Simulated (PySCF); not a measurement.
Spectra and structures to be paired. Theory: TDDFT CAM-B3LYP/def2-SVPD, vertical, gas phase, core orbitals frozen in the response (PySCF 2.14.0, density-fitted response routines). Geometries: GFN2-xTB; one conformer of each isolated species. Triplets are in the Tamm–Dancoff approximation.

A. `N` (NH3)
B. `O=C(CCF)O[SiH3]` (C3H7FO2Si)
C. `Cc1nnnc(Cl)c1C` (C5H6ClN3)
D. `C=C(C#N)[C@H](C)[SiH3]` (C5H9NSi)
E. `C1=CC1[Si@H](C=C)N` (C5H9NSi)

Lowest singlet levels (six at most, fewer where fewer were computed) with oscillator strengths:

1. 208 nm (f 0.001); 160 nm (f 0.025); 153 nm (f 0.005); 150 nm (f 0.002); 149 nm (f 0.093); 147 nm (f 0.019); T1 5.44 eV
2. 334 nm (f 0.005); 300 nm (f 0.000); 273 nm (f 0.000); 255 nm (f 0.005); 217 nm (f 0.016); 201 nm (f 0.067); T1 2.76 eV
3. 225 nm (f 0.035); 200 nm (f 0.034); 195 nm (f 0.007); 193 nm (f 0.008); 192 nm (f 0.004); 183 nm (f 0.010); T1 3.70 eV
4. 208 nm (f 0.271); 187 nm (f 0.016); 175 nm (f 0.043); 174 nm (f 0.007); 173 nm (f 0.012); 161 nm (f 0.010); T1 3.59 eV
5. 179 nm (f 0.078); 137 nm (f 0.030 summed over 2 states); 117 nm (f 0.001 summed over 2 states); 107 nm (f 0.023); 102 nm (f 0.092 summed over 2 states); T1 6.46 eV

Question: Which spectrum belongs to which structure?

Answer: 1 = B, 2 = C, 3 = E, 4 = D, 5 = A.
- A: S1 at 6.92 eV, HOMO→LUMO (99%); Löwdin shares by element: HOMO nitrogen 75%, hydrogen 25%; LUMO hydrogen 57%, nitrogen 43%; HOMO -9.16 and LUMO 1.67 eV; point group C3v.
- B: S1 at 5.95 eV, HOMO→LUMO+1 (94%); S1 has the pattern of n→π* at C=O; HOMO -10.05 and LUMO 0.70 eV; point group Cs.
- C: S1 at 3.72 eV, HOMO→LUMO (98%); Löwdin shares by element: HOMO nitrogen 86%, carbon 6% or more; LUMO nitrogen 51%, carbon 21% or more (atoms not listed hold the other 29%); HOMO -8.59 and LUMO -0.75 eV.
- D: S1 at 5.95 eV, HOMO→LUMO (94%); Löwdin shares by element: HOMO carbon 62% or more, nitrogen 10% (atoms not listed hold the other 29%); LUMO carbon 64% or more, nitrogen 14% (atoms not listed hold the other 21%); HOMO -9.02 and LUMO -0.38 eV.
- E: S1 at 5.52 eV, HOMO→LUMO (72%), HOMO→LUMO+1 (16%); Löwdin shares by element: HOMO carbon 65% or more, silicon 11% (atoms not listed hold the other 24%); LUMO carbon 64% or more (atoms not listed hold the other 36%); HOMO -7.93 and LUMO 0.82 eV.
B and D have S1 within 0.01 eV of each other; their strongest listed levels stand at 8.30 eV (f 0.093) and 5.95 eV (f 0.271).

Cost: 5 timed runs behind this (TDDFT CAM-B3LYP/def2-SVPD; inputs of 4 to 16 atoms) took 1 s to 2.5 min of wall time each (median 85 s), on one thread of Arm Neoverse V2 or Intel Xeon at 2.5 GHz (where recorded). Some hosts were shared, so the times are rough.
